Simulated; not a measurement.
C4H5N can be A, `N#CC1CC1`, or B, `CC=C=C=N`.

Program: an electronic-structure code. Geometries: PBE0-D4/def2-TZVP. ΔE: electronic, gas phase. CCSD(T)/CBS is the MP2 limit (def2-TZVPP, def2-QZVPP) plus CCSD(T) − MP2 in def2-TZVPP, frozen cores. This one scheme is used for every species. Functionals use def2-TZVPP. B3LYP here is the variant with VWN-RPA as its local correlation; programs differ in this. Each species was taken in one conformer, which may not be the lowest.

A:

```xyz
10

N     1.640    2.175    0.631
C     1.113    1.276    0.143
C     0.452    0.157   -0.455
C    -0.054   -0.954    0.432
C    -1.026   -0.033   -0.216
H     0.839   -0.119   -1.428
H     0.045   -1.960    0.049
H     0.118   -0.848    1.495
H    -1.521    0.704    0.402
H    -1.607   -0.396   -1.054
```

B:

```xyz
10

C    -1.4764   -0.3423   -0.8211
C    -0.6109    0.6726   -0.1567
C     0.5633    0.4368    0.3824
C     1.6947    0.1701    0.8926
N     2.8016    0.0476    1.4228
H    -1.6743   -0.0504   -1.8579
H    -1.0179   -1.3300   -0.8108
H    -2.4501   -0.3942   -0.3225
H    -1.0053    1.6901   -0.1270
H     3.1753   -0.9003    1.3983
```

(1) Which isomer does CCSD(T)/CBS put lower? Give the gap. (Best estimate.)

(2) Give E(B) − E(A) in kJ/mol with ωB97M-V, HF/def2-TZVPP, r2SCAN-D4, MP2/def2-TZVPP, B3LYP, CCSD(T)/def2-TZVPP, LDA (SPW92). (Best estimate.)

(3) Does the order hold for the free energy at 298.15 K (harmonic terms from PBE0-D4)? (Estimate.)

Largest T1 diagnostic: 0.015.

Answers

(1) The calculation gave: A, by 130.2 kJ/mol.

(2) The calculation gave: ωB97M-V 132.1, HF/def2-TZVPP 148.0, r2SCAN-D4 101.4, MP2/def2-TZVPP 153.3, B3LYP 94.6, CCSD(T)/def2-TZVPP 135.8, LDA (SPW92) 93.5. None reverses the order clearly.

(3) The program gave: Yes: G(B) − G(A) = +119.0 kJ/mol, for one conformer each.

Leaving LDA and LC-ωPBE aside and taking each functional with its dispersion term where it has one, the values, not all of them listed here, spread over 68.0 kJ/mol, from BLYP-D4 to PBE-QIDH. At CCSD(T), def2-SVP lies +14.2 kJ/mol from the extrapolated value and def2-TZVPP +5.5 kJ/mol.

Wall times of runs on species here (10 atoms): BLYP-D4/def2-TZVPP single point (2 runs), 1.1 to 2.7 s each on 2 to 4 threads; PBE0-D4/def2-TZVPP single point (2 runs), 1.5 to 3.3 s each on 2 to 4 threads; CCSD(T)/def2-SVP single point (2 runs), 2.3 to 6.5 s each on 2 to 4 threads; CCSD(T)/def2-QZVPP single point, 29 s on one NVIDIA H100 GPU, with 2 threads; PBE0-D4/def2-TZVP relaxation (2 runs), 11 to 54 s each on 2 to 4 threads; PBE0-D4/def2-TZVP vibrational analysis (2 runs), 76 s to 2.9 min each on 2 to 4 threads. They ran on various AMD EPYC and Arm Neoverse processors. The hosts and some GPUs were shared, so the times are rough. The program was a development build.
